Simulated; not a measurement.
**How the smallest direct gap on the k points sampled of SnSe (Pnma, No. 62) moves with the method**

No measured gap is used here. The semilocal levels were run on a 4×8×8 k mesh, but HSE06, PBE0, r²SCAN0 and G0W0 on meshes no finer than 2×6×6, which can miss the band edges and so give too large a gap.

```csv
level (code),value (eV),cell (Å³/atom)
LDA,0.44,25.13
PBE,0.91,28.30
PBEsol,0.47,25.87
PBE-D3(BJ),…,26.24
r²SCAN,1.40,28.28
r²SCAN+rVV10,1.15,27.18
HSE06,1.45,27.85
PBE0,…,25.88
r²SCAN0,…,25.88
G0W0@PBEsol,1.21,26.41
```

Some entries are withheld; supply them.


- PBE-D3(BJ), value (eV): 0.54
- PBE0, value (eV): 1.51
- r²SCAN0, value (eV): 1.73

At these levels the smallest gap is indirect and lower: LDA 0.33, PBE 0.62, PBEsol 0.36, PBE-D3(BJ) 0.43, r²SCAN 1.01, r²SCAN+rVV10 0.86, HSE06 1.16, PBE0 1.41, r²SCAN0 1.62, G0W0@PBEsol 0.92 eV. Computed values are for a static lattice. Spin–orbit coupling is included only where a level's name says +SOC; with heavier elements it mostly lowers gaps and can invert bands.  LDA: LDA has no dispersion term either, though it tends to give short spacings of layers, chains or molecules. PBE, r²SCAN, HSE06: for a layered or molecular solid the relaxed cell lies over 5 % above the published volume, where the minimum can be shallow. PBE, PBEsol, r²SCAN, HSE06, PBE0, r²SCAN0: the cell comes from a level without a dispersion term, which matters for the spacing of layers, chains or molecules. G0W0@PBEsol: filled d or f shells below the valence bands can shift G0W0 gaps through exchange with them, which wasn't tested here. Values are at the level's own relaxed cell; PBE0 at the PBEsol cell; r²SCAN0 at the PBEsol cell; G0W0@PBEsol at the measured cell. Cutoffs and k meshes differ between the levels. The program's density-functional and Hartree–Fock values are scalar-relativistic unless marked +SOC, with PAW data made under PBE.
